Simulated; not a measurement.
Input file for the program: U-CCSD(T)/cc-pV(D+d)Z on Si2H6 (SMILES [SiH3][SiH3]), a point of a bond scan (R = 6.330 Å). Files ending in .json are basis or fitting sets from the Basis Set Exchange.

Input:
```yaml
crystal:
  periodic: [false, false, false]
  atoms:
    - {symbol: Si, position_ang: [-1.16818991, 0.09529470, -0.01499423]}
    - {symbol: Si, position_ang: [5.14003560, -0.41929668, 0.06597461]}
    - {symbol: H, position_ang: [-1.74824247, -0.84295055, -1.00657633]}
    - {symbol: H, position_ang: [-1.56707583, 1.47655437, -0.37970226]}
    - {symbol: H, position_ang: [-1.72749062, -0.22223836, 1.32155194]}
    - {symbol: H, position_ang: [5.53892152, -1.80055635, 0.43068264]}
    - {symbol: H, position_ang: [5.72008816, 0.51894857, 1.05755671]}
    - {symbol: H, position_ang: [5.69933631, -0.10176362, -1.27057156]}
basis:
  gaussian:
    orbitals: cc-pV_D+d_Z.json
correlation: {method: ccsd_t, electrons: outside_noble_gas}
scf: {omitted_lower_state_checks: [cluster_reference]}
magnetization: {spin_polarized: true, initial_magnetization: 0}
```

### Question
Predict the final total energy.

### Answer
-581.5062 hartree (reference determinant -581.2596, T1 diagnostic 0.012). Its determinant has ⟨S²⟩ = 1.01, a mixture of spin states.

### Question
How many basis functions does it have, and what does it roughly cost on one machine?

### Answer
76 functions; about 8 core-seconds (a rough figure).
